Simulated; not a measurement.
# CH₄MgS (SMILES C[S][MgH]): energies and forces away from the minimum

One table from this session's results is given with a row withheld; the runs are named, their logs left out.

The runs use an electronic-structure code, Gaussian basis; single points with forces in def2-TZVPP.

Levels: PBE-D4, r2SCAN-D4, PBE0-D4, wB97M-V, Hartree-Fock, MP2, CCSD, CCSD(T). Each coordinate is moved by a Gaussian draw of the width named (0.7 of it for atoms other than hydrogen): 0.04, 0.02, 0.12, 0.06 Å.

Correlated methods freeze the cores. The outer core shell of Li, Na, Mg and K is correlated.

11 further runs of the same task are left out: 11 set aside as unsound or not needed.

**Where the work starts**

The minimum, relaxed at PBE0-D4: SMILES `C[S][MgH]`, 7 atoms, charge 0, spin multiplicity 1.

Atoms are counted from 1 here; the program's logs count them from 0.

Bond lengths: C1–S2 1.827 Å, C1–H4 1.090 Å, C1–H5 1.090 Å, C1–H6 1.090 Å, S2–Mg3 2.293 Å, Mg3–H7 1.696 Å. Angles: S2–C1–H4 112.0°, S2–C1–H5 112.0°, S2–C1–H6 107.0°, H4–C1–H5 109.6°, H4–C1–H6 108.1°, H5–C1–H6 108.1°, C1–S2–Mg3 103.6°, S2–Mg3–H7 179.9°.

Geometry (Å):

```mol
CH4MgS
  3D, bonds by distance, orders not assigned

  7  6  0  0  0  0  0  0  0  0999 V2000
   -0.8438    0.8240   -0.1141 C   0  0
   -0.3114   -0.2831    1.2384 S   0  0
    1.4266   -1.4634    0.3191 Mg  0  0
   -1.1968    0.2669   -0.9818 H   0  0
   -0.0512    1.5081   -0.4170 H   0  0
   -1.6748    1.4174    0.2674 H   0  0
    2.7126   -2.3380   -0.3577 H   0  0
  1  2  8  0
  1  4  8  0
  1  5  8  0
  1  6  8  0
  2  3  8  0
  3  7  8  0
M  END
```

Energies of the minimum (eV), from earlier single points: PBE-D4 -17373.67521, r2SCAN-D4 -17381.10230, PBE0-D4 -17375.30709, B3LYP-D4 -17384.73081, wB97M-V -17381.55737, CCSD(T) -17360.87375.

Set-up of the first run:

The input, ccsdt-tzvpp/in.yaml:

```yaml
crystal:
  periodic: [false, false, false]
  atoms:
    - {symbol: C, position_ang: [-0.831593, 0.877115, -0.065828]}
    - {symbol: S, position_ang: [-0.326568, -0.282110, 1.214184]}
    - {symbol: Mg, position_ang: [1.435779, -1.490272, 0.332290]}
    - {symbol: H, position_ang: [-1.214520, 0.222289, -0.972388]}
    - {symbol: H, position_ang: [-0.031405, 1.553662, -0.372932]}
    - {symbol: H, position_ang: [-1.703469, 1.394506, 0.203772]}
    - {symbol: H, position_ang: [2.737900, -2.350000, -0.327432]}
basis:
  gaussian: {orbitals: def2-TZVPP}
correlation: {method: ccsd_t}
output: {forces: true}
```

No record of the launch command was kept for these runs.

Steps of the session up to this table: Structure 1, width 0.04 Å; Structure 2, width 0.02 Å; Structure 3, width 0.12 Å; Structure 4, width 0.06 Å.

One table of the session follows, with a row left open; its other results are not shown here.

| method | RMS force component (eV/Å) | angle to CCSD(T) forces (°) | dipole (D) |
| --- | --- | --- | --- |
| PBE-D4 | 0.776 | 8.6 | 1.47 |
| r2SCAN-D4 | ? | ? | ? |
| PBE0-D4 | 0.766 | 7.0 | 1.58 |
| wB97M-V | 0.739 | 4.2 | 1.56 |
| CCSD(T) | 0.743 | reference | 1.54 |

Q: Estimate the row for r2SCAN-D4 from the others.

**Answer.** RMS force component (eV/Å): 0.753; angle to CCSD(T) forces (°): 3.6; dipole (D): 1.56. In the column «RMS force component (eV/Å)» it lies between CCSD(T) (0.743) and PBE0-D4 (0.766).

Run times: 58 timed runs behind this (inputs of 7 atoms) took 0.7 to 92 s of wall time each (median 1.6 s), on 2 threads (processor not recorded). Of these: PBE-D4/def2-TZVPP (11 runs), 0.7 to 0.95 s each; B3LYP-D4/def2-TZVPP, 1.1 s; PBE0-D4/def2-TZVPP (11 runs), 1 to 1.3 s each; wB97M-V/def2-TZVPP (11 runs), 3.1 to 3.8 s each; PBE0-D4/def2-TZVP relaxation, 6 s; CCSD(T)/def2-TZVPP (11 runs), 11 to 92 s each. This isn't a like-for-like benchmark. The program was a development build.
